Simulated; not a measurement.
C4H5ClO (`CC(=C=O)CCl`) at its PBE0-D4/def2-TZVP geometry, where that method's forces vanish. Charge 0, multiplicity 1.

```
atom   x (Å)   y (Å)   z (Å)
  C1   0.176   1.192  -0.680
  C2  -0.342  -0.058  -0.027
  C3  -1.526  -0.538  -0.330
  O4  -2.579  -0.950  -0.581
  C5   0.502  -0.815   0.927
 Cl6   1.914  -1.614   0.121
  H7  -0.558   1.632  -1.353
  H8   1.077   0.969  -1.257
  H9   0.433   1.940   0.076
 H10   0.945  -0.151   1.669
 H11  -0.043  -1.607   1.435
```

Question: For each bond, give half the difference of the two atoms' forces along it (eV/Å; positive pushes the atoms apart) under PBE-D4, r2SCAN-D4, B3LYP-D4, ωB97M-V in def2-TZVPP. (Best estimate.)

Answer: the program gave:
| bond | length (Å) | PBE-D4 | r2SCAN-D4 | B3LYP-D4 | ωB97M-V |
| --- | --- | --- | --- | --- | --- |
| C1–C2 | 1.502 | -0.07 | 0.08 | 0.17 | 0.14 |
| C1–H7 | 1.090 | 0.10 | -0.04 | -0.06 | -0.06 |
| C1–H8 | 1.093 | 0.12 | -0.03 | -0.07 | -0.10 |
| C1–H9 | 1.094 | 0.11 | -0.03 | -0.06 | -0.09 |
| C2–C3 | 1.313 | -0.27 | -0.16 | -0.21 | -0.06 |
| C2–C5 | 1.482 | -0.14 | -0.06 | 0.05 | 0.17 |
| C3–O4 | 1.158 | 1.17 | 0.45 | 0.30 | 0.03 |
| C5–Cl6 | 1.812 | 0.33 | 0.34 | 0.39 | 0.03 |
| C5–H10 | 1.090 | 0.11 | -0.06 | -0.14 | -0.14 |
| C5–H11 | 1.088 | 0.10 | -0.07 | -0.14 | -0.11 |

B3LYP here is the variant with VWN-RPA as its local correlation; programs differ in this.

Wall times of runs on this molecule (11 atoms): PBE-D4/def2-TZVPP single point, 2.8 s; PBE0-D4/def2-TZVPP single point, 3.3 s; B3LYP-D4/def2-TZVPP single point, 5.5 s; r2SCAN-D4/def2-TZVPP single point, 6 s; wB97M-V/def2-TZVPP single point, 13 s; PBE0-D4/def2-TZVP relaxation, 31 s. They ran on 4 threads of Arm Neoverse V1. The hosts were shared, so the times are rough. The program was a development build.
